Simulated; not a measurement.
Calculated with an electronic-structure code (gas phase, PBE0-D4/def2-TZVP geometries, no zero-point term in ΔE). CCSD(T)/CBS is the MP2 limit (def2-TZVPP, def2-QZVPP) plus CCSD(T) − MP2 in def2-TZVPP, frozen cores. This one scheme is used for every species. Functionals use def2-TZVPP. B3LYP here is the variant with VWN-RPA as its local correlation; programs differ in this. Each species was taken in one conformer, which may not be the lowest.

Consider the substitution at a C–N bond: `CCOCN` + H–F → `CCOCF` + NH₃.

**Question.** Is it downhill or uphill in electronic energy at CCSD(T)/CBS, and by how much? (Estimate.)

**Answer.** The calculation gave: Uphill: ΔE = +4.2 kJ/mol.

**Question.** What do these levels give: r2SCAN-D4, PBE0-D4, B3LYP-D4, ωB97X-V, ωB97M-V, PBE, PBE0, HF/def2-TZVPP, CCSD(T)/def2-TZVPP, HF/def2-QZVPP, SCS-MP2/def2-QZVPP, MP2/CBS(def2)? (Estimate.)

**Answer.** The calculation gave: r2SCAN-D4 -6.6, PBE0-D4 0.7, B3LYP-D4 -5.4, ωB97X-V -5.7, ωB97M-V -4.2, PBE -5.0, PBE0 -1.7, HF/def2-TZVPP -12.8, CCSD(T)/def2-TZVPP 1.5, HF/def2-QZVPP -12.8, SCS-MP2/def2-QZVPP 3.8, MP2/CBS(def2) 10.6 kJ/mol.

Largest T1 diagnostic among the species: 0.011.

The D4 term adds +4.3 kJ/mol with B3LYP and +2.4 kJ/mol with PBE0; it sums over pairs of atoms, weighted by their polarisabilities, and B3LYP, whose exchange is more repulsive, gets the larger term. From PBE to PBE0 (25 % exact exchange), in def2-TZVPP and without D4, ΔE moves by +3.3 kJ/mol.

Wall-clock times of runs on species here (2 to 14 atoms): PBE0-D4/def2-TZVPP single point (4 runs), 0.15 to 3.2 s each; r2SCAN-D4/def2-TZVPP single point (4 runs), 0.5 to 5.5 s each; PBE0-D4/def2-TZVP vibrational analysis (3 runs), 1.2 s to 1.7 min each; CCSD(T)/def2-TZVPP single point (4 runs), 0.25 s to 5 min each. They ran on 2 to 4 threads of various AMD EPYC and Arm Neoverse processors (where recorded). Some hosts were shared, and the program was a development build.
